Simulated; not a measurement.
The C1–C2 bond of C2H4 (SMILES C=C) is stretched (multiplicity 1, the rest rigid).
Geometry at rest (charge 0, multiplicity 1):
```csv
atom,x (Å),y (Å),z (Å)
C,-0.6620,-0.0050,-0.0185
C,0.6620,0.0050,0.0185
H,-1.2392,0.9118,-0.0078
H,-1.2238,-0.9303,-0.0610
H,1.2392,-0.9118,0.0078
H,1.2238,0.9303,0.0610
```

Correlated levels freeze the cores.

Run with Gaussian orbitals. Values without a source in brackets are computed.

Natural occupations of CASSCF(4,4)/cc-pVDZ:

| R (Å) | occupations |
|---|---|
| 1.325 | 1.984 1.929 0.070 0.016 |
| 2.318 | 1.768 1.395 0.603 0.234 |
| 4.239 | 1.051 1.008 0.992 0.949 |

Count the electrons that have left the 2 most occupied orbitals, and the effectively unpaired electrons Σ min(n, 2 − n).


- R = 1.325 Å: 0.09 electrons in the weakly occupied orbitals, 0.17 unpaired
- R = 2.318 Å: 0.84 electrons in the weakly occupied orbitals, 1.67 unpaired
- R = 4.239 Å: 1.94 electrons in the weakly occupied orbitals, 3.88 unpaired
Each bonding pair that breaks into one electron on either fragment adds two; pairs that stay whole add only the little that their own correlation moves into empty orbitals.
